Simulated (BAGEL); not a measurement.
**NS (Mononitrogen monosulfide) at CASPT2(11,8)/cc-pVTZ (density fitting with cc-pvqz-jkfit)**

What is the vertical doublet–quartet gap of NS (Mononitrogen monosulfide) at CASPT2(11,8)/cc-pVTZ (density fitting with cc-pvqz-jkfit)? 

The results are computed with BAGEL 1.2.2.

4 further runs of the same task are left out: 4 that didn't finish. Runs told in other sessions of the task aren't counted.

### Step 1. Starting point

NS has 2 atoms, charge 0, and is taken as a doublet. SMILES: `[N]=S`. Geometry: relaxed at PBE0-D4/def2-TZVP.

Bond lengths: N1–S2 1.486 Å.

### Step 2. A single-point energy at CASPT2(11,8)/cc-pVTZ (density fitting with cc-pvqz-jkfit)

Input file input.json:

```json
{ "bagel" : [

{
  "title" : "molecule",
  "basis" : "cc-pvtz.json",
  "df_basis" : "cc-pvqz-jkfit",
  "angstrom" : "true",
  "geometry" : [
    { "atom" : "N", "xyz" : [    0.000000,    0.000000,   -0.011220 ] },
    { "atom" : "S", "xyz" : [    0.000000,    0.000000,    1.474400 ] }
  ]
},
{
  "title" : "hf",
  "charge" : 1
},
{
  "title" : "casscf",
  "nstate" : 1,
  "nact" : 8,
  "nclosed" : 6,
  "nspin" : 1,
  "maxiter" : 200,
  "natocc" : "true"
},
{
  "title" : "print",
  "file" : "orbitals.molden",
  "orbitals" : "true"
},
{
  "title" : "smith",
  "method" : "caspt2",
  "ms" : "true",
  "xms" : "true",
  "sssr" : "true",
  "shift" : 0.0,
  "ncore" : 6
}

]}
```

The basis set cc-pVTZ is read from a file made from the Basis Set Exchange's data (not shown).

Run with:

```sh
$ BAGEL_NUM_THREADS=1 BAGEL input.json > input.out
```

Log:

```text
* using 1 threads per process

  ===============================================================
  ===============================================================

  *** Geometry ***

  { "atom" : "N", "xyz" : [      0.000000,      0.000000,     -0.021203 ] },
  { "atom" : "S", "xyz" : [      0.000000,      0.000000,      2.786212 ] },

  Number of auxiliary basis functions:      254

  Since a DF basis is specified, we compute 2- and 3-index integrals:
    o Being stored without compression. Storage requirement is 0.008 GB

  Number of basis functions:       64
  Number of electrons      :       23

    * METHOD: MOLECULE                             0.06

  *** RHF ***

  === Nuclear Repulsion ===
    39.8943522536

      * DIIS with orbital gradients will be used.

  === RHF iteration (cc-pvtz.json) ===
      0       -451.57243363          0.01249530           0.01
      1       -451.58745762          0.01204512           0.01
      2       -451.60875282          0.00236893           0.01
      3       -451.61019868          0.00072222           0.01
      4       -451.61040782          0.00020253           0.01
      5       -451.61043355          0.00006724           0.01
      6       -451.61043626          0.00001231           0.01
      7       -451.61043629          0.00000176           0.01
      8       -451.61043629          0.00000041           0.01
      9       -451.61043629          0.00000009           0.01
     10       -451.61043629          0.00000001           0.01
     11       -451.61043629          0.00000000           0.01
    * SCF iteration converged.

    * Permanent dipole moment:
           (    0.000000,    -0.000000,    -0.798286) a.u.

    * METHOD: HF                                   0.18

  ---------------------------
      CASSCF calculation
  ---------------------------

    * nstate   :      1
    * nclosed  :      6
    * nact     :      8
    * nvirt    :     50
  === CASSCF iteration (cc-pvtz.json) ===

    * Using the second-order algorithm

      0  0      -451.98128860     1.77e-02      0.03

      1  0      -452.02806959     2.10e-03      0.10

      2  0      -452.03441082     6.08e-04      0.10

      3  0      -452.03501745     2.24e-04      0.10

      4  0      -452.03511909     8.82e-05      0.10

      5  0      -452.03513571     3.63e-05      0.10

      6  0      -452.03513839     1.53e-05      0.10

      7  0      -452.03513882     6.52e-06      0.10

      8  0      -452.03513889     2.78e-06      0.11

      9  0      -452.03513890     1.18e-06      0.10

     10  0      -452.03513890     5.03e-07      0.10

     11  0      -452.03513890     2.13e-07      0.10

     12  0      -452.03513890     8.96e-08      0.10

     13  0      -452.03513890     3.76e-08      0.09

     14  0      -452.03513890     1.57e-08      0.09

     15  0      -452.03513890     6.57e-09      0.08

    * Second-order optimization converged. *

     guess   0:   closed 11111...             open .....1..

  === FCI iteration ===

      0  0      -451.93328453     9.90e-03      0.00
      1  0      -452.02316124     3.72e-03      0.00
      2  0      -452.03341611     1.36e-03      0.00
      3  0      -452.03489563     4.98e-04      0.00
      4  0      -452.03511787     1.45e-04      0.00
      5  0      -452.03513709     4.30e-05      0.00
      6  0      -452.03513876     1.20e-05      0.00
      7  0      -452.03513888     3.93e-06      0.00
      8  0      -452.03513890     1.43e-06      0.00
      9  0      -452.03513890     5.81e-07      0.00
     10  0      -452.03513890     2.15e-07      0.00
     11  0      -452.03513890     6.07e-08      0.00
     12  0      -452.03513890     1.61e-08      0.00
     13  0      -452.03513890     4.32e-09      0.00
     14  0      -452.03513890     1.15e-09      0.00
     15  0      -452.03513890     3.11e-10      0.00
     16  0 *    -452.03513890     9.46e-11      0.00

     * ci vector, state   0, <S^2> = 0.7500
       22222a..    -0.9602523393
       2222.a2.    -0.1567309168
       22a2b2a.     0.1093529305
       22a2a2b.     0.0769634469
       222.2a.2    -0.0636101930
       22ab22.a    -0.0604271267
       222baaba     0.0590632155
       222abaab     0.0581555931
       2.222a2.    -0.0572488359
       22aa22.b    -0.0520511724

    * METHOD: CASSCF                               1.54

    * METHOD: PRINT                                0.01

  === SMITH program ===

    * freezing 6 orbitals

    * Approximate memory requirement for SMITH calulation per MPI process:
      o Storage requirement for T-amplitude, lambda, and residual is 0.00 GB
      o Storage requirement for MO integrals is 0.00 GB
    * Calculating and saving rdm4f

    * Zeroth order energy : state  0       -7.0881448868

    * CASPT2 iteration is performed using redundant basis

      ---- iteration ----

        0    -0.26602946     0.00734052      0.10
        1    -0.26741608     0.00079812      0.09
        2    -0.26744473     0.00009147      0.09
        3    -0.26744503     0.00000978      0.09
        4    -0.26744503     0.00000132      0.10
        5    -0.26744503     0.00000016      0.10

      -------------------

    * CASPT2 energy : state  0     -452.3025839350
        reference weight              0.9136119240

    * METHOD: SMITH                                1.54

  ===============================================================
```

Wall time 3.6 s (1 thread of Arm Neoverse V1, shared host).

### Step 3. The quartet

Input file input.json:

```json
{ "bagel": [

{
  "title": "molecule",
  "basis": "cc-pvtz.json",
  "df_basis": "cc-pvqz-jkfit",
  "angstrom": true,
  "geometry": [
    { "atom": "N", "xyz": [    0.000000,    0.000000,   -0.011220 ] },
    { "atom": "S", "xyz": [    0.000000,    0.000000,    1.474400 ] }
  ]
},
{
  "title": "hf",
  "charge": 1
},
{
  "title": "casscf",
  "nstate": 1,
  "nact": 8,
  "nclosed": 6,
  "nspin": 3,
  "maxiter": 200,
  "natocc": true
},
{
  "title": "print",
  "file": "orbitals.molden",
  "orbitals": true
},
{
  "title": "smith",
  "method": "caspt2",
  "ms": true,
  "xms": true,
  "sssr": true,
  "shift": 0.0,
  "ncore": 6
}

]}
```

The basis set cc-pVTZ is read from a file made from the Basis Set Exchange's data (not shown).

Run with:

```sh
$ BAGEL_NUM_THREADS=1 BAGEL input.json > input.out
```

Log:

```text
* using 1 threads per process

  ===============================================================
  ===============================================================

  *** Geometry ***

  { "atom" : "N", "xyz" : [      0.000000,      0.000000,     -0.021203 ] },
  { "atom" : "S", "xyz" : [      0.000000,      0.000000,      2.786212 ] },

  Number of auxiliary basis functions:      254

  Since a DF basis is specified, we compute 2- and 3-index integrals:
    o Being stored without compression. Storage requirement is 0.008 GB

  Number of basis functions:       64
  Number of electrons      :       23

    * METHOD: MOLECULE                             0.06

  *** RHF ***

  === Nuclear Repulsion ===
    39.8943522536

      * DIIS with orbital gradients will be used.

  === RHF iteration (cc-pvtz.json) ===
      0       -451.57243363          0.01249530           0.01
      1       -451.58745762          0.01204512           0.01
      2       -451.60875282          0.00236893           0.01
      3       -451.61019868          0.00072222           0.01
      4       -451.61040782          0.00020253           0.01
      5       -451.61043355          0.00006724           0.01
[... 4 lines of this table left out ...]
     10       -451.61043629          0.00000001           0.01
     11       -451.61043629          0.00000000           0.01
    * SCF iteration converged.

    * Permanent dipole moment:
           (    0.000000,    -0.000000,    -0.798286) a.u.

    * METHOD: HF                                   0.18

  ---------------------------
      CASSCF calculation
  ---------------------------

    * nstate   :      1
    * nclosed  :      6
    * nact     :      8
    * nvirt    :     50
  === CASSCF iteration (cc-pvtz.json) ===

    * Using the second-order algorithm

      0  0      -451.84033308     1.76e-02      0.02

      1  0      -451.88034483     2.18e-03      0.09

      2  0      -451.88455038     6.67e-04      0.08

[... 41 lines of this table left out ...]

     24  0      -451.88501806     6.22e-09      0.08

    * Second-order optimization converged. *

     guess   0:   closed 1111....             open ....111.

  === FCI iteration ===

      0  0      -451.85168981     9.28e-03      0.00
      1  0      -451.88335580     2.00e-03      0.00
      2  0      -451.88490664     4.80e-04      0.00
      3  0      -451.88500610     1.58e-04      0.00
      4  0      -451.88501663     4.89e-05      0.00
      5  0      -451.88501797     1.36e-05      0.00
[... 8 lines of this table left out ...]
     14  0      -451.88501806     2.80e-10      0.00
     15  0 *    -451.88501806     7.98e-11      0.00

     * ci vector, state   0, <S^2> = 3.7500
       2222aaa.    -0.9870427160
       22ab2aaa     0.0826345936
       222.aaa2    -0.0746546135
       22aa2aab     0.0727319611

    * METHOD: CASSCF                               2.09

    * METHOD: PRINT                                0.01

  === SMITH program ===

    * freezing 6 orbitals

    * Approximate memory requirement for SMITH calulation per MPI process:
      o Storage requirement for T-amplitude, lambda, and residual is 0.00 GB
      o Storage requirement for MO integrals is 0.00 GB
    * Calculating and saving rdm4f

    * Zeroth order energy : state  0       -6.6559515386

    * CASPT2 iteration is performed using redundant basis

      ---- iteration ----

        0    -0.27851504     0.00632218      0.09
        1    -0.27951658     0.00059959      0.09
        2    -0.27953484     0.00006826      0.09
        3    -0.27953501     0.00000628      0.09
        4    -0.27953501     0.00000077      0.09

      -------------------

    * CASPT2 energy : state  0     -452.1645530731
        reference weight              0.9059466977

    * METHOD: SMITH                                1.29

  ===============================================================
```

Run time: 3.9 s. Hardware: 1 thread of Arm Neoverse V1, shared host.

### Step 4. Outcome

At CASPT2(11,8)/cc-pVTZ (density fitting with cc-pvqz-jkfit), 6 core orbitals frozen:

| quantity | value |
| --- | --- |
| doublet: total energy | -452.30258 Eh |
| quartet: total energy | -452.16455 Eh |
| vertical energy of the quartet above the doublet | 3.756 eV |

**Reading.** At this shape the quartet lies 3.76 eV (362 kJ/mol) above the doublet.
